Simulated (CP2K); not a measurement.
# HSO3 (SMILES O=[S](=O)O) at GFN2-xTB

What is the vertical electron affinity of HSO3 at GFN2-xTB? 

The calculation is run with CP2K 2026.2.

1 further run of the same task is left out (set aside as unsound or not needed).

## 1. Starting point

HSO3 has 5 atoms, charge 0, and is taken as a doublet. SMILES: `O=[S](=O)O`. The shape is that of a GFN2-xTB optimisation.

Bond lengths: O1–S2 1.440 Å, S2–O3 1.451 Å, S2–O4 1.660 Å, O4–H5 0.961 Å. Angles: O1–S2–O3 119.4°, O1–S2–O4 107.3°, O3–S2–O4 106.9°, S2–O4–H5 114.1°.

## 2. Energy and forces at GFN2-xTB

mol.inp

```
&FORCE_EVAL
 METHOD Quickstep
 &DFT
  MULTIPLICITY 2
  UKS T
  &QS
   METHOD XTB
   EPS_DEFAULT 1.0E-10
   &XTB
    GFN_TYPE TBLITE
    &TBLITE
     METHOD GFN2
    &END TBLITE
    CHECK_ATOMIC_CHARGES F
   &END XTB
  &END QS
  &POISSON
   PERIODIC NONE
   POISSON_SOLVER ANALYTIC
  &END POISSON
  # SCF settings
  &SCF
   SCF_GUESS ATOMIC
   EPS_SCF 1.0E-06
   MAX_SCF 150
   ADDED_MOS 4
   &DIAGONALIZATION
    ALGORITHM STANDARD
   &END DIAGONALIZATION
   &MIXING
    METHOD DIRECT_P_MIXING
    ALPHA 0.4
   &END MIXING
   &SMEAR ON
    METHOD FERMI_DIRAC
    ELECTRONIC_TEMPERATURE [K] 300
   &END SMEAR
  &END SCF
  # extra output
  &PRINT
   &MOMENTS
    PERIODIC F
    REFERENCE COM
    MAX_MOMENT 1
   &END MOMENTS
   &MO ON
    ENERGIES T
    OCCUPATION_NUMBERS T
    NDIGITS 6
    &EACH
     QS_SCF 0
    &END EACH
    ADD_LAST NUMERIC
   &END MO
   &HIRSHFELD OFF
   &END HIRSHFELD
  &END PRINT
 &END DFT
 # atoms, cell and kinds
 &SUBSYS
  &CELL
   ABC 11.8 12.5 12.2
   PERIODIC NONE
  &END CELL
  &COORD
   O      1.033980    -0.532850     1.336990
   S      0.472130    -0.438540     0.014990
   O     -0.605140    -1.332300    -0.366170
   O     -0.096440     1.110420    -0.170490
   H     -0.804520     1.193270    -0.815330
  &END COORD
  &TOPOLOGY
   &CENTER_COORDINATES
   &END CENTER_COORDINATES
  &END TOPOLOGY
 &END SUBSYS
 # extra output
 &PRINT
  &FORCES ON
  &END FORCES
 &END PRINT
&END FORCE_EVAL

&GLOBAL
 PROJECT_NAME mol
 RUN_TYPE ENERGY_FORCE
 PRINT_LEVEL MEDIUM
&END GLOBAL
```

Started as:

```bash
$ OMP_NUM_THREADS=1 cp2k.psmp mol.inp > mol.out
```

The log of the run (excerpt; [...] marks lines left out):

```text
CP2K| version string:                                       CP2K version 2026.2
[...]
 GLOBAL| Method name                                                        CP2K
[...]
 GLOBAL| Run type                                                   ENERGY_FORCE
[...]
                             - Atoms:                                          5
[...]
                             - Spherical basis functions:                     22
[...]
 Number of electrons:                                                         13
[...]
  *** SCF run converged in    13 steps ***
[...]
  Fermi energy:                                                -0.40792193567361
[...]
 TB_DIPOLE| Moment [Debye]          0.66826135       1.28421140      -3.01104019
 TB_DIPOLE| Derivative [a.u.]       0.00000000       0.00000000       0.00000000
[...]
 ENERGY| Total FORCE_EVAL ( QS ) energy [hartree]            -15.906377599247307
 FORCES| Atomic forces [hartree/bohr]
 FORCES|   Atom     x               y               z               |f|
 FORCES|      1  1.43749951E-04  6.10429407E-05  5.94842661E-04   6.15002504E-04
 FORCES|      2  3.90473504E-04  4.15119290E-04 -5.97933867E-04   8.26025720E-04
 FORCES|      3 -5.17135780E-04 -2.97858031E-04 -1.01540530E-04   6.05358820E-04
 FORCES|      4 -1.13102646E-04 -2.15622505E-04  2.59495806E-05   2.44864562E-04
 FORCES|      5  9.60149713E-05  3.73183054E-05  7.86821554E-05   1.29624119E-04
 FORCES| Sum     1.38642353E-17 -2.51738192E-17  2.63650863E-16
 FORCES| Total atomic force                                       2.65212586E-16
[...]
```

It took 0.3 s on 1 thread of Arm Neoverse V1, shared host.

## 3. The singlet anion, same level

calc.inp

```
&GLOBAL
   PROJECT_NAME calc
   RUN_TYPE ENERGY_FORCE
   PRINT_LEVEL MEDIUM
&END GLOBAL

&FORCE_EVAL
   METHOD Quickstep
   &DFT
      CHARGE -1
      &QS
         METHOD XTB
         EPS_DEFAULT 1.0E-10
         &XTB
            GFN_TYPE TBLITE
            &TBLITE
               METHOD GFN2
            &END TBLITE
            CHECK_ATOMIC_CHARGES F
         &END XTB
      &END QS
      ! isolated system
      &POISSON
         PERIODIC NONE
         POISSON_SOLVER ANALYTIC
      &END POISSON
      ! self-consistent field
      &SCF
         SCF_GUESS ATOMIC
         EPS_SCF 1.0E-06
         MAX_SCF 150
         ADDED_MOS 2
         &DIAGONALIZATION
            ALGORITHM STANDARD
         &END DIAGONALIZATION
         &MIXING
            METHOD DIRECT_P_MIXING
            ALPHA 0.4
         &END MIXING
         &SMEAR ON
            METHOD FERMI_DIRAC
            ELECTRONIC_TEMPERATURE [K] 300
         &END SMEAR
      &END SCF
      &PRINT
         &MOMENTS
            PERIODIC F
            REFERENCE COM
            MAX_MOMENT 1
         &END MOMENTS
         &MO ON
            ENERGIES T
            OCCUPATION_NUMBERS T
            NDIGITS 6
            &EACH
               QS_SCF 0
            &END EACH
            ADD_LAST NUMERIC
         &END MO
         &HIRSHFELD OFF
         &END HIRSHFELD
      &END PRINT
   &END DFT
   ! structure
   &SUBSYS
      ! box in angstrom
      &CELL
         ABC 11.8 12.5 12.2
         PERIODIC NONE
      &END CELL
      &COORD
         O      1.033980    -0.532850     1.336990
         S      0.472130    -0.438540     0.014990
         O     -0.605140    -1.332300    -0.366170
         O     -0.096440     1.110420    -0.170490
         H     -0.804520     1.193270    -0.815330
      &END COORD
      &TOPOLOGY
         &CENTER_COORDINATES
         &END CENTER_COORDINATES
      &END TOPOLOGY
   &END SUBSYS
   ! extra output
   &PRINT
      &FORCES ON
      &END FORCES
   &END PRINT
&END FORCE_EVAL
```

Started as:

```bash
$ OMP_NUM_THREADS=1 cp2k.psmp -i calc.inp > calc.out 2>&1
```

The log of the run (excerpt; [...] marks lines left out):

```text
CP2K| version string:                                       CP2K version 2026.2
[...]
 GLOBAL| Method name                                                        CP2K
[...]
 GLOBAL| Run type                                                   ENERGY_FORCE
[...]
                             - Atoms:                                          5
[...]
                             - Spherical basis functions:                     22
[...]
 Number of electrons:                                                         26
[...]
  *** SCF run converged in    12 steps ***
[...]
  Fermi energy:                                                 0.05988562270790
[...]
 TB_DIPOLE| Moment [Debye]          0.54036535       1.54557934      -2.64404867
 TB_DIPOLE| Derivative [a.u.]       0.00000000       0.00000000       0.00000000
[...]
 ENERGY| Total FORCE_EVAL ( QS ) energy [hartree]            -16.175737232090995
 FORCES| Atomic forces [hartree/bohr]
 FORCES|   Atom     x               y               z               |f|
 FORCES|      1 -4.19766599E-03 -2.20769712E-03  5.35916009E-02   5.38010596E-02
 FORCES|      2  7.99706798E-02 -2.29318640E-02 -6.86428509E-02   1.07856483E-01
 FORCES|      3 -4.76565539E-02 -2.31163282E-02  7.52415175E-03   5.34988282E-02
 FORCES|      4 -3.01069735E-02  5.30262069E-02  5.86304394E-03   6.12583362E-02
 FORCES|      5  1.99051359E-03 -4.77031755E-03  1.66405431E-03   5.43020723E-03
 FORCES| Sum    -1.30104261E-18 -8.67361738E-18  1.40946282E-16
 FORCES| Total atomic force                                       1.41218904E-16
[...]
```

Run time: 0.28 s. Hardware: 1 thread of Arm Neoverse V1, shared host.

## 4. Summary of results

At GFN2-xTB:

```
                                               quantity         value
                             doublet HSO3: total energy  -15.90638 Eh
doublet HSO3: dipole moment (from atomic charges alone)        3.34 D
       doublet HSO3: HOMO energy (highest over α and β)     -11.26 eV
        doublet HSO3: LUMO energy (lowest over α and β)     -10.94 eV
                 doublet HSO3: largest force on an atom    0.042 eV/Å
                            singlet anion: total energy  -16.17574 Eh
                             singlet anion: HOMO energy      -3.70 eV
                             singlet anion: LUMO energy       2.53 eV
                           singlet anion: HOMO–LUMO gap       6.23 eV
                singlet anion: largest force on an atom    5.546 eV/Å
      vertical electron affinity (to the singlet anion)      7.330 eV
```

In words: At fixed nuclei the extra electron is bound by 7.33 eV (169 kcal/mol). A minimal valence basis can't be trusted even for the sign of an electron affinity. xTB total energies overstate such differences by several eV unless an empirical shift is taken off; none is applied here. The dipole (doublet HSO3) comes from point charges on the atoms alone, without atomic dipoles, so it is partial.
